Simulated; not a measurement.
HgS (P3₂21, No. 154) was calculated with dielectric-dependent PBEsol hybrid (plane waves, PAW).

Input file:

Input:
```yaml
crystal:
  lattice:
    - [4.140050056, 0.0, 0.0]
    - [-2.070025028, 3.5853885214, 0.0]
    - [0.0, 0.0, 9.4117784125]
  atoms:
    - { symbol: Hg, position: [0.2893844597, 0.0, 0.6666666667] }
    - { symbol: Hg, position: [0.0, 0.2893844597, 0.3333333333] }
    - { symbol: Hg, position: [0.7106155403, 0.7106155403, 0.0] }
    - { symbol: S, position: [0.500648112, 0.0, 0.1666666667] }
    - { symbol: S, position: [0.0, 0.500648112, 0.8333333333] }
    - { symbol: S, position: [0.499351888, 0.499351888, 0.5] }
  host: atoms
basis:
  ecutwfc: 460
  ecutrho_ratio: 4
  xc_grid: 2
kpoints:
  mp_grid: { grid: [6, 6, 4] }
  band_path: { path: [[0, 0, 0], [0.0625, 0, 0.5]], npoints: 1 }
hamiltonian:
  xc:
    exchange: pbesol
    correlation: pbesol
    exx: { coeff: inverse_dielectric }
  dispersion: none
  pseudopotentials: { paw: { folder: ./paw }, kind: paw }
scf:
  occupations: { method: fermi_dirac, width: 0.01 }
  convergence: { dr2_threshold: 0.0000000006 }
output:
  forces: true
  stress: true
  eigenvalues: true
  write_bands: true
```

### Question
How many irreducible k-points, plane waves at Γ does the program set up, and what pressure does the run end with?

### Answer
24 irreducible k-points, 3099 plane waves at Γ; P = -0.35 GPa, so the cell is stretched on average and its volume would shrink at this level.

Excerpt of the program's output:

```
WARN output.stress: scf.exx.energy_threshold = 1e-6 eV is looser than the 6e-8 eV advised for a stress under a hybrid functional (1e-8 eV for each atom of the …
Crystal: 6 atoms, lattice volume = 139.706 Å³
Basis set: ecut = 460 eV, 3099 PW (Γ), exchange–correlation on 60×60×144 points (8 copies of the dense FFT grid, shifted against one another)
Bands: 47, of which v1, the nominal top of the filled ones, is band 39 counted from 1 (38 counted from 0)
Symmetry: 6 space group operations
Space group: P3221 (ITA 154), of the structure as read, at distance tolerance 5.2e-5 Å
k-points: 24 of 144 (time reversal used)
Initial density: superposition of atomic densities (chi_scale 0.1, normalization cell, long waves kept (reshape's long-wave potential 0.00 eV rms))
SCF iter   1: F=—  HF=-43665.789552 eV  |F-HF|=—  |Δ(HF+E_count)|=         —  Δρ=2.81e-2  dr2=9.55e-1
SCF iter   2: F=—  HF=-43665.682815 eV  |F-HF|=—  |Δ(HF+E_count)|=   1.07e-1  Δρ=1.24e-2  dr2=1.09e-1
  ...
Crystal: 6 atoms, lattice volume = 139.706 Å³
Initial density: handed on by an earlier stage of this run
Functional: x = 0.8915618622595352 pbesol(κ = 0.804, μ = 0.12345679012345678) + 0.1084381377404648 exact, c = pbesol(β = 0.046)
Crystal: 6 atoms, lattice volume = 139.706 Å³
SCF iter   2: F=—  HF=-43725.947048 eV  |F-HF|=—  |Δ(HF+E_count)|=   3.44e-8  Δρ=4.00e-6  dr2=6.55e-9
SCF iter   3: F=-43725.947048 eV  HF=-43725.947048 eV  |F-HF|=1.09e-10  |Δ(HF+E_count)|=   1.24e-8  Δρ=4.69e-7  dr2=2.06e-10
SCF 3 converged in 3 iterations: F = -43725.947048 eV  dr2 = 2.06e-10
Free energy (F): -43725.947049 eV
Internal energy: -43725.947049 eV  (E = F + TS)
E sigma→0 (E₀):  -43725.947049 eV
Fermi energy:    9.503431 eV
--- Stress (GPa, compression-positive) ---
       -0.295984       0.000000       0.000000
        0.000000      -0.295984       0.000000
        0.000000      -0.000000      -0.456762
  P = ⅓ Tr σ = -0.3496 GPa (-3.496 kbar)
```

The PAW data were made under PBE.

Note: cell and atoms aren't relaxed at this level (pressure -0.3 GPa).
